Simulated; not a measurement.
## How the smallest direct gap on the k points sampled of rock-salt AgCl moves with the method

No measured gap is used here.

```tsv
level (code)	value (eV)	cell (Å³/atom)
LDA	2.86	21.37
PBE	[?]	21.37
PBEsol	2.96	21.37
PBE-D3(BJ)	3.18	20.92
r²SCAN-D4	3.75	20.96
B3LYP (VWN-RPA form)	4.91	21.37
HSE06	[?]	21.37
PBE0	[?]	21.37
Hartree–Fock	12.38	21.37
```

**Question.** What belongs in the gaps?

**Answer.** 
- PBE, value (eV): 3.11
- HSE06, value (eV): 4.63
- PBE0, value (eV): 5.33

Computed values are for a static lattice. Spin–orbit coupling is included only where a level's name says +SOC; with heavier elements it mostly lowers gaps and can invert bands.  Values are at the measured cell; PBE-D3(BJ) at the level's own relaxed cell; r²SCAN-D4 at the level's own equilibrium cell. Cutoffs and k meshes differ between the levels. The program's density-functional and Hartree–Fock values are scalar-relativistic unless marked +SOC, with PAW data made under PBE.
